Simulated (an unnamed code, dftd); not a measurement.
System: CHO2, charge 0, doublet. The HOCO radical (SMILES O=[C]O, doublet) in its cis conformer, which lies above the trans one; all values are for the cis form.
B3LYP-D3(BJ)/def2-TZVP minimum from the unnamed code:
```xyz
4

O     -1.0465    -0.3887    -0.0006
C     -0.0138     0.4391     0.0046
O      1.1479     0.2237    -0.0014
H     -0.7282    -1.3146    -0.0112
```
Charge 0, spin multiplicity 2.

Quantity: enthalpy of formation at 298 K (by atomisation, with harmonic B3LYP-D3(BJ) thermal terms and the atoms' measured values of the G2/97 table; no spin-orbit terms), in kJ/mol. UHF or UKS for unpaired electrons; spin-orbit terms are left out. Correlated methods leave the cores frozen. Rows without X2C or -DK are non-relativistic. CBS(X,Y): correlation extrapolated as X^-3, Hartree-Fock from the larger set (Q,5: extrapolated as (X+1)exp(-9√X)). A bracket is a step between two methods taken in the basis named. Functionals run without relativity, which enters their misses. Double hybrids freeze cores in their MP2 part. 'core' is core correlation in cc-pwCVTZ, 'X2C' scalar relativity in cc-pVTZ-DK, both at CCSD(T). Where a partner has so few electrons that a lower coupled-cluster level is exact, that level stands in.

```json
[
 {"level": "HF/aug-cc-pVTZ", "program": "unnamed code", "enthalpy of formation at 298 K (kJ/mol)": "445.0", "difference against the last row": "625.5"},
 {"level": "HF/aug-cc-pVQZ", "program": "unnamed code", "enthalpy of formation at 298 K (kJ/mol)": "440.9", "difference against the last row": "621.4"},
 {"level": "HF/CBS(cc-pVQZ,cc-pV5Z)", "program": "unnamed code", "enthalpy of formation at 298 K (kJ/mol)": "440.8", "difference against the last row": "621.3"},
 {"level": "B3LYP-D3(BJ)/def2-TZVPD", "program": "unnamed code + dftd3", "enthalpy of formation at 298 K (kJ/mol)": "-180.0", "difference against the last row": "0.5"},
 {"level": "B3LYP-D4/def2-TZVPD", "program": "unnamed code + dftd4", "enthalpy of formation at 298 K (kJ/mol)": "-179.4", "difference against the last row": "1.1"},
 {"level": "PBE0-D4/def2-TZVPD", "program": "unnamed code + dftd4", "enthalpy of formation at 298 K (kJ/mol)": "-190.3", "difference against the last row": "-9.8"},
 {"level": "wB97X-V/def2-TZVPD", "program": "unnamed code", "enthalpy of formation at 298 K (kJ/mol)": "-179.4", "difference against the last row": "1.1"},
 {"level": "B2GP-PLYP-D3(BJ)/def2-TZVPD", "program": "unnamed code + dftd3", "enthalpy of formation at 298 K (kJ/mol)": "-156.5", "difference against the last row": "24.0"},
 {"level": "B2GP-PLYP/def2-TZVPD", "program": "unnamed code", "enthalpy of formation at 298 K (kJ/mol)": "-154.6", "difference against the last row": "25.9"},
 {"level": "MP2/cc-pVTZ", "program": "unnamed code", "enthalpy of formation at 298 K (kJ/mol)": "-197.9", "difference against the last row": "-17.4"},
 {"level": "CCSD/cc-pVDZ", "program": "unnamed code", "enthalpy of formation at 298 K (kJ/mol)": "14.1", "difference against the last row": "194.6"},
 {"level": "CCSDT(Q)/cc-pVTZ", "program": "unnamed code", "enthalpy of formation at 298 K (kJ/mol)": "-119.3", "difference against the last row": "61.2"},
 {"level": "CCSD(T)/CBS(cc-pVQZ,cc-pV5Z) + [CCSDT(Q) - CCSD(T)]/cc-pVTZ + core + X2C", "program": "unnamed code", "enthalpy of formation at 298 K (kJ/mol)": "-180.5", "difference against the last row": "0.0"}
]
```
